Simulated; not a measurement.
C4H2⁺. Total charge 1; doublet. Geometry PBE-D4/def2-TZVP.

```xyz
6

C     1.123   -0.207    0.140
C     0.101    0.739    0.283
C    -1.123    0.207   -0.140
C    -0.101   -0.739   -0.284
H    -2.182    0.402   -0.272
H     2.182   -0.402    0.272
```

LC-ωPBE has ω = 0.4 bohr⁻¹. Another isomer (doublet) lies 0.76 eV lower at PBE0-D4/def2-TZVP; other spin states weren't run for this one.

Estimate the α-spin orbital energies around the gap (eV) with PBE-D4/def2-TZVP, r2SCAN-D4/def2-TZVP, PBE0-D4/def2-TZVP, LC-ωPBE/def2-TZVP, ωB97M-V/def2-TZVP.


```
orbital  PBE-D4/def2-TZVP  r2SCAN-D4/def2-TZVP  PBE0-D4/def2-TZVP  LC-ωPBE/def2-TZVP  ωB97M-V/def2-TZVP
 HOMO−9           -278.56              -282.77            -287.93            -284.84            -291.10
 HOMO−8            -32.73               -33.93             -35.62             -38.91             -38.17
 HOMO−7            -25.69               -26.71             -28.17             -31.47             -30.69
 HOMO−6            -21.18               -21.80             -23.18             -26.44             -25.80
 HOMO−5            -21.11               -21.78             -23.10             -26.30             -25.60
 HOMO−4            -19.02               -19.46             -20.74             -23.70             -23.15
 HOMO−3            -18.50               -18.87             -20.00             -23.19             -22.33
 HOMO−2            -17.95               -18.28             -19.50             -22.46             -21.86
 HOMO−1            -14.56               -14.81             -15.74             -18.40             -17.91
   HOMO            -13.13               -13.57             -14.37             -17.14             -16.26
   LUMO            -10.49               -10.05              -9.17              -6.59              -6.75
 LUMO+1             -9.08                -8.86              -8.07              -5.78              -5.86
 LUMO+2             -7.19                -6.86              -6.04              -3.67              -3.68
 LUMO+3             -4.98                -4.37              -3.95              -1.60              -2.18
 LUMO+4             -3.67                -2.79              -2.68              -0.51              -1.21
 LUMO+5             -3.54                -2.42              -2.62              -0.39              -1.03
 β HOMO            -14.61               -14.88             -15.83             -18.52             -17.99
 β LUMO            -11.39               -10.69             -10.14              -7.66              -8.12
```

Wall times with 6 atoms in the input: PBE-D4/def2-TZVP single point, 1.1 s; LC-wPBE/def2-TZVP single point, 1.3 s; PBE0-D4/def2-TZVP single point, 1.4 s; r2SCAN-D4/def2-TZVP single point, 1.9 s; wB97M-V/def2-TZVP single point, 3.1 s. They ran on 4 threads of Arm Neoverse V2. Launch command: `dft run in.yaml --threads 4 --pin off --events-out ev --progress --plain --max-ram 3916MiB`. Each time covers all that its run computed. The hosts were shared, and the program was a development build.
